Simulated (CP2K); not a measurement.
# OH− (SMILES [OH-]) at wB97X/aug-cc-pVTZ

What is the energy change on altering one bond length of OH− at wB97X/aug-cc-pVTZ? 

The calculation is run with CP2K 2026.2.

**1. The system as given**

OH− has 2 atoms, charge -1, and is taken as a singlet. SMILES: `[OH-]`. Geometry: relaxed at PBE0-D4/def2-TZVPD.

Bond lengths: O1–H2 0.964 Å.

**2. The energy at wB97X/aug-cc-pVTZ**

File molecule.inp:

```
&GLOBAL
  PROJECT molecule
  RUN_TYPE ENERGY
  PRINT_LEVEL MEDIUM
&END GLOBAL
&FORCE_EVAL
  METHOD Quickstep
  &DFT
    BASIS_SET_FILE_NAME ./aug_cc_pvtz.basis
    POTENTIAL_FILE_NAME POTENTIAL
    CHARGE -1
    MULTIPLICITY 1
    &QS
      METHOD GAPW
      EPS_DEFAULT 1.0E-10
    &END QS
    &MGRID
      CUTOFF 280
      REL_CUTOFF 50
      NGRIDS 4
    &END MGRID
    &POISSON
      PERIODIC NONE
      POISSON_SOLVER WAVELET
    &END POISSON
    &SCF
      SCF_GUESS ATOMIC
      EPS_SCF 1.0E-07
      MAX_SCF 100
      ADDED_MOS 10
      &DIAGONALIZATION
        ALGORITHM STANDARD
      &END DIAGONALIZATION
      &MIXING
        METHOD DIRECT_P_MIXING
        ALPHA 0.4
      &END MIXING
    &END SCF
    ! exchange and correlation
    &XC
      &XC_FUNCTIONAL
        &HYB_GGA_XC_WB97X
        &END HYB_GGA_XC_WB97X
      &END XC_FUNCTIONAL
      ! exact exchange
      &HF
        FRACTION 1.0
        &SCREENING
          EPS_SCHWARZ 1.0E-10
          SCREEN_ON_INITIAL_P F
        &END SCREENING
        &INTERACTION_POTENTIAL
          POTENTIAL_TYPE MIX_CL
          SCALE_COULOMB 0.157706
          SCALE_LONGRANGE 0.842294
          OMEGA 0.3
        &END INTERACTION_POTENTIAL
        &MEMORY
          MAX_MEMORY 1050
        &END MEMORY
      &END HF
    &END XC
    &PRINT
      &MOMENTS
        PERIODIC F
        REFERENCE COM
        MAX_MOMENT 1
      &END MOMENTS
      &MO ON
        ENERGIES T
        OCCUPATION_NUMBERS T
        NDIGITS 6
        &EACH
          QS_SCF 0
        &END EACH
        ADD_LAST NUMERIC
      &END MO
      &LOWDIN ON
      &END LOWDIN
      &HIRSHFELD OFF
      &END HIRSHFELD
    &END PRINT
  &END DFT
  ! structure
  &SUBSYS
    ! vacuum box
    &CELL
      ABC [angstrom] 12.4 12.4 12.4
      PERIODIC NONE
    &END CELL
    &COORD
      UNIT bohr
      O      0.7781892    -0.2490659     0.4015668
      H     -0.7781892     0.2490659    -0.4015668
    &END COORD
    &TOPOLOGY
      &CENTER_COORDINATES
      &END CENTER_COORDINATES
    &END TOPOLOGY
    &KIND O
      BASIS_SET aug-cc-pVTZ
      POTENTIAL ALL
      LEBEDEV_GRID 194
      RADIAL_GRID 100
    &END KIND
    &KIND H
      BASIS_SET aug-cc-pVTZ
      POTENTIAL ALL
      LEBEDEV_GRID 194
      RADIAL_GRID 100
    &END KIND
  &END SUBSYS
&END FORCE_EVAL
```

Run with:

```
OMP_NUM_THREADS=1 cp2k.psmp -i molecule.inp -o molecule.out
```

The log of the run:

```text
CP2K| version string:                                       CP2K version 2026.2
[...]
 GLOBAL| Method name                                                        CP2K
[...]
 GLOBAL| Run type                                                         ENERGY
[...]
 DFT| Spin restricted Kohn-Sham (RKS) calculation                            RKS
 DFT| Multiplicity                                                             1
[...]
 DFT| Charge                                                                  -1
[...]
 FUNCTIONAL| HYB_GGA_XC_WB97X:
[...]
 QS| Method:                                                                GAPW
[...]
 QS| Density cutoff [a.u.]:                                                140.0
[...]
 QS| Relative density cutoff [a.u.]:                                        25.0
[...]
                             - Atoms:                                          2
[...]
                             - Spherical basis functions:                     69
[...]
 Number of electrons:                                                         10
[...]
     1 P_Mix/Diag. 0.40E+00    5.0    32.15761876       -79.9656388980 -8.00E+01
[...]
    24 DIIS/Diag.  0.43E-07    1.8     0.00000003       -75.8082867597 -4.26E-14
  *** SCF run converged in    24 steps ***
[...]
  Overlap energy of the core charge distribution:               0.00000004666626
  Self energy of the core charge distribution:                -74.32059418673794
  Core Hamiltonian energy:                                     -5.90445299838304
  Hartree energy:                                              20.88107219756804
  Exchange-correlation energy:                                 -2.34007451185324
  Hartree-Fock Exchange energy:                                -2.68307280436693
[...]
                     Mulliken Population Analysis
 #  Atom  Element  Kind  Atomic population                           Net charge
       1     O        1          9.088371                             -1.088371
       2     H        2          0.911629                              0.088371
 # Total charge                             10.000000                 -1.000000
[...]
  Dipole moment [Debye]
    X= -0.1003368E+01 Y=  0.3199209E+00 Z= -0.5176627E+00  Total=      1.1734868
 ENERGY| Total FORCE_EVAL ( QS ) energy [hartree]            -75.808286759726030
[...]
```

It took 51 s on 1 thread of Arm Neoverse V1, shared host; peak memory 0.89 GiB.

**3. The distorted shape**

File molecule.xyz:

```xyz
2

O      0.823580    -0.263594     0.424990
H     -0.411800     0.131800    -0.212500
```

File gas.inp:

```
&FORCE_EVAL
    METHOD Quickstep
    &DFT
        BASIS_SET_FILE_NAME ./aug_cc_pvtz.basis
        POTENTIAL_FILE_NAME POTENTIAL
        CHARGE -1
        MULTIPLICITY 1
        ! Quickstep
        &QS
            METHOD GAPW
            EPS_DEFAULT 1.0E-10
        &END QS
        &MGRID
            CUTOFF 280
            REL_CUTOFF 50
            NGRIDS 4
        &END MGRID
        &POISSON
            PERIODIC NONE
            POISSON_SOLVER WAVELET
        &END POISSON
        ! SCF settings
        &SCF
            SCF_GUESS ATOMIC
            EPS_SCF 1.0E-07
            MAX_SCF 150
            ADDED_MOS 10
            &DIAGONALIZATION
                ALGORITHM STANDARD
            &END DIAGONALIZATION
            &MIXING
                METHOD DIRECT_P_MIXING
                ALPHA 0.4
            &END MIXING
        &END SCF
        ! exchange and correlation
        &XC
            &XC_FUNCTIONAL
                &HYB_GGA_XC_WB97X
                &END HYB_GGA_XC_WB97X
            &END XC_FUNCTIONAL
            &HF
                FRACTION 1.0
                &SCREENING
                    EPS_SCHWARZ 1.0E-10
                    SCREEN_ON_INITIAL_P F
                &END SCREENING
                &INTERACTION_POTENTIAL
                    POTENTIAL_TYPE MIX_CL
                    SCALE_COULOMB 0.157706
                    SCALE_LONGRANGE 0.842294
                    OMEGA 0.3
                &END INTERACTION_POTENTIAL
                &MEMORY
                    MAX_MEMORY 1050
                &END MEMORY
            &END HF
        &END XC
        &PRINT
            &MOMENTS
                PERIODIC F
                REFERENCE COM
                MAX_MOMENT 1
            &END MOMENTS
            &MO ON
                ENERGIES T
                OCCUPATION_NUMBERS T
                NDIGITS 6
                &EACH
                    QS_SCF 0
                &END EACH
                ADD_LAST NUMERIC
            &END MO
            &LOWDIN ON
            &END LOWDIN
            &HIRSHFELD OFF
            &END HIRSHFELD
        &END PRINT
    &END DFT
    ! structure
    &SUBSYS
        &CELL
            ABC [angstrom] 12.8 12.8 12.8
            PERIODIC NONE
        &END CELL
        &TOPOLOGY
            COORD_FILE_NAME molecule.xyz
            COORD_FILE_FORMAT XYZ
            &CENTER_COORDINATES
            &END CENTER_COORDINATES
        &END TOPOLOGY
        &KIND O
            BASIS_SET aug-cc-pVTZ
            POTENTIAL ALL
            LEBEDEV_GRID 194
            RADIAL_GRID 100
        &END KIND
        &KIND H
            BASIS_SET aug-cc-pVTZ
            POTENTIAL ALL
            LEBEDEV_GRID 194
            RADIAL_GRID 100
        &END KIND
    &END SUBSYS
&END FORCE_EVAL

&GLOBAL
    PROJECT_NAME gas
    RUN_TYPE ENERGY
    PRINT_LEVEL MEDIUM
&END GLOBAL
```

Run with:

```
OMP_NUM_THREADS=1 cp2k.psmp -i gas.inp -o gas.out
```

The log of the run:

```text
CP2K| version string:                                       CP2K version 2026.2
[...]
 GLOBAL| Method name                                                        CP2K
[...]
 GLOBAL| Run type                                                         ENERGY
[...]
 DFT| Spin restricted Kohn-Sham (RKS) calculation                            RKS
 DFT| Multiplicity                                                             1
[...]
 DFT| Charge                                                                  -1
[...]
 FUNCTIONAL| HYB_GGA_XC_WB97X:
[...]
 QS| Method:                                                                GAPW
[...]
 QS| Density cutoff [a.u.]:                                                140.0
[...]
 QS| Relative density cutoff [a.u.]:                                        25.0
[...]
                             - Atoms:                                          2
[...]
                             - Spherical basis functions:                     69
[...]
 Number of electrons:                                                         10
[...]
     1 P_Mix/Diag. 0.40E+00    6.0    11.42208821       -79.6529180219 -7.97E+01
[...]
    23 DIIS/Diag.  0.34E-07    2.8     0.00000006       -75.7240009097  4.26E-14
  *** SCF run converged in    23 steps ***
[...]
  Overlap energy of the core charge distribution:               0.00000000000000
  Self energy of the core charge distribution:                -74.32059418673794
  Core Hamiltonian energy:                                     -6.29734449105266
  Hartree energy:                                              21.26005933055573
  Exchange-correlation energy:                                 -2.23693153320993
  Hartree-Fock Exchange energy:                                -2.64095285598911
[...]
                     Mulliken Population Analysis
 #  Atom  Element  Kind  Atomic population                           Net charge
       1     O        1          9.000889                             -1.000889
       2     H        2          0.999111                              0.000889
 # Total charge                             10.000000                 -1.000000
[...]
  Dipole moment [Debye]
    X= -0.1261087E+00 Y=  0.4016093E-01 Z= -0.6299178E-01  Total=      0.1465752
 ENERGY| Total FORCE_EVAL ( QS ) energy [hartree]            -75.724000909663118
[...]
```

It took 72 s on 1 thread of Arm Neoverse V1, shared host; peak memory 0.98 GiB.

**4. Summary of results**

Level: wB97X/aug-cc-pVTZ.

| quantity | value |
| --- | --- |
| first shape: total energy | -75.80829 Eh |
| first shape: HOMO energy | -1.78 eV |
| first shape: LUMO energy | 5.05 eV |
| first shape: HOMO–LUMO gap (to an unbound level, set by the basis) | 6.83 eV |
| distorted shape: total energy | -75.72400 Eh |
| distorted shape: HOMO energy | -2.12 eV |
| distorted shape: LUMO energy | 5.04 eV |
| distorted shape: HOMO–LUMO gap (to an unbound level, set by the basis) | 7.16 eV |
| energy change with the O1–H2 bond stretched from 0.964 to 1.445 Å | 2.294 eV |

What this shows: With the O1–H2 bond stretched from 0.964 to 1.445 Å the energy rises by 2.29 eV (53 kcal/mol). The first shape isn't relaxed at this level, so the change isn't measured from a minimum.
